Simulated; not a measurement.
Input file:

```yaml
crystal:
  periodic: [false, false, false]
  atoms:
    - {symbol: Zr, position_ang: [0.000000, 0.000000, 0.000000]}
    - {symbol: H, position_ang: [0.000000, 0.000000, -1.928800]}
    - {symbol: H, position_ang: [0.000000, 0.000000, 1.928800]}
basis:
  gaussian: {orbitals: def2-SVP}
magnetization: {spin_polarized: true, initial_magnetization: 2}
correlation: {method: mp2, electrons: outside_noble_gas}
scf: {lower_state_search: off}
output: {forces: true}
```

```sh
$ dft run in.yaml --threads 1 --pin off --events-out ev --progress --plain --max-ram 2393MiB
```

Output:

```
these checks for a lower state are left out or cut short: starts, cluster_reference, orbital_swaps, neighbouring_geometries, increment
436 factors; integrals over basis functions are off by at most 1.4e-3 eV
mean field evaluation 1: about -1292.2677 eV, gradient 1.1e1 eV
mean field evaluation 2: about -1292.2730 eV, gradient 1.1e1 eV
mean field evaluation 4: about -1293.6984 eV, gradient 1.6e0 eV
mean field evaluation 8: about -1293.9059 eV, gradient 6.1e-1 eV
mean field evaluation 16: about -1294.1222 eV, gradient 2.7e-5 eV
mean field evaluation 32: about -1294.7865 eV, gradient 5.4e-4 eV
mean field -1294.78649866 eV, -47.5825261881 hartree, gradient 3.2e-6 eV, S^2 2.008437; 2 other end points of the search recorded, 0 dependent functions left out
4 core orbitals not correlated: weight in the atoms' cores, before any rotation towards them, 0.999 or more for the frozen orbitals, at most 0.001 for the correlated occupied ones
reference -1294.78649866 eV, -47.5825261881 hartree; 4, 2 occupied and 33, 35 virtual orbitals, 436 factors
second order -1.56880811 eV of doubles, -0.00000000 eV of singles
the calculation of the forces begins
Total energy: -1296.35530677 eV, -47.6401788227 hartree
Atom 0 at     0.000000     0.000000     0.000000 Å, force    -0.000000    -0.000000    -0.000000 eV/Å
Atom 1 at     0.000000     0.000000    -1.928800 Å, force     0.000000     0.000000    -0.390442 eV/Å
Atom 2 at     0.000000     0.000000     1.928800 Å, force     0.000000     0.000000     0.390442 eV/Å
Dipole moment:    -0.000000    -0.000000    -0.000000 e Å
Checks for a lower state left out: starts, cluster_reference, orbital_swaps, neighbouring_geometries, increment
```

Forces (eV/Å):
```
Zr   0.000  0.000  0.000
H    0.000  0.000 -0.390
H    0.000  0.000  0.390
```

Ran on 1 thread of Arm Neoverse V2, shared host: 0.51 s wall, 0.08 GiB peak host memory.
